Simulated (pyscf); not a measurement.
**Four-centre exchange: H₂N–B(NH₂)–NH₂ + BH₃ → H₂N–BH–NH₂ + H₂B–NH₂**

Gas phase, singlet surface, charge 0. Bonds broken: B1–N2, B11–H12. Bonds formed: B1–H12, N2–B11. Optimised with ωB97X-D3(BJ)/def2-SVP in PySCF.

Transition state (Å):

```xyz
14

B     -0.7396     0.5616    -0.6247
N     -0.5789     0.9006     1.4324
N      0.0927    -0.5907    -0.8519
N     -2.1354     0.6229    -0.9683
H     -0.0460     0.1236     1.8009
H     -1.4813     1.0200     1.8737
H      1.0783    -0.4776    -1.0462
H     -0.2980    -1.4157    -1.2871
H     -2.6628     1.4638    -0.7727
H     -2.7073    -0.2093    -0.8892
B      0.0696     2.0012     0.7026
H     -0.1533     1.6749    -0.7652
H      1.2822     2.0010     0.6410
H     -0.5202     3.0623     0.6646
```

One imaginary mode, 336i cm⁻¹; descent along it reached the two sides named, in the forms told below.

```csv
bond,change,reactant side (Å),saddle,product side
B1–N2,breaks,1.505,2.091,3.3
B11–H12,breaks,1.229,1.520,5.4
B1–H12,forms,2.492,1.266,1.212
N2–B11,forms,1.679,1.471,1.390
```

Electronic energies relative to the separated reactants (kJ/mol):

```csv
level,barrier,reaction energy,reverse barrier
ωB97X-D3(BJ)/def2-TZVP,-25.5,-89.9,64.5
PBE/def2-TZVP,-44.2,-108.3,64.1
r²SCAN/def2-TZVP,-36.4,-97.5,61.1
B3LYP-D3(BJ)/def2-TZVP,-19.6,-96.7,77.1
PBE0-D3(BJ)/def2-TZVP,-42.9,-97.4,54.5
M06-2X/def2-TZVP,-23.8,-89.6,65.8
ωB97M-D3(BJ)/def2-TZVP,-27.2,-93.9,66.8
HF/def2-TZVP,55.0,-74.8,129.8
```

With ωB97M-D3(BJ)/def2-TZVP energies and thermal terms (ideal gas, 1 atm, RRHO with modes under 100 cm⁻¹ raised to 100, one conformer, R ln 2 for chiral ones without a mode under 150 cm⁻¹), in kJ/mol:

```json
[
 {"T (K)": "298", "ΔH‡": "-16.3", "ΔG‡": "34.6", "ΔH": "-84.9", "ΔG": "-79.2"},
 {"T (K)": "600", "ΔH‡": "-18.5", "ΔG‡": "87.4", "ΔH": "-89.0", "ΔG": "-71.5"},
 {"T (K)": "900", "ΔH‡": "-17.9", "ΔG‡": "140.3", "ΔH": "-90.8", "ΔG": "-62.3"},
 {"T (K)": "1200", "ΔH‡": "-16.3", "ΔG‡": "192.8", "ΔH": "-91.7", "ΔG": "-52.6"}
]
```

On the reactant side the descent ends in an adduct with a B–N contact (not fully relaxed), 122.0 kJ/mol under the separated species and 96.6 kJ/mol under the saddle at ωB97X-D3(BJ)/def2-TZVP. At ωB97X-D3(BJ)/def2-TZVP, PBE, r²SCAN, B3LYP-D3(BJ), PBE0-D3(BJ), M06-2X, ωB97M-D3(BJ) the saddle lies under the separated reactants, which points to a path from their complex (located at ωB97X-D3(BJ) alone). What is counted as formed (B–N) is already present as a longer contact in the reactant adduct; forming that adduct is a step of its own. The products may also form a dative adduct at H₂N–BH–NH₂; it and routes through it were not searched. One saddle was located; it need not be the lowest between these sides.
